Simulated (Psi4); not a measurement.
Pair of molecules, SMILES C with SMILES C=C (the first has 5 atoms); geometry from B3LYP-D3(BJ)/def2-TZVP, rigid monomers moved along the line of their centres of mass till H2···C6 is 5.30 Å.
(charge 0, multiplicity 1):
```xyz
11

C      0.0112    -0.0139    -0.4492
H      0.5747     0.1408     0.4694
H      0.5880     0.3476    -1.2996
H     -0.1927    -1.0766    -0.5752
H     -0.9306     0.5309    -0.3922
C     -0.5325     0.0340     5.6528
C      0.4933     0.0193     6.4909
H     -0.9228    -0.8755     5.2129
H     -1.0232     0.9569     5.3685
H      0.8842     0.9297     6.9291
H      0.9846    -0.9039     6.7737
```

These are SAPT0/jun-cc-pV(D+d)Z (Psi4) values and carry that method's errors.

Which attractive term is largest, and how does the interaction split up?

electrostatics -0.01, exchange 0.00, induction 0.00, dispersion -0.03, total -0.04 kcal/mol; the largest attraction is dispersion.
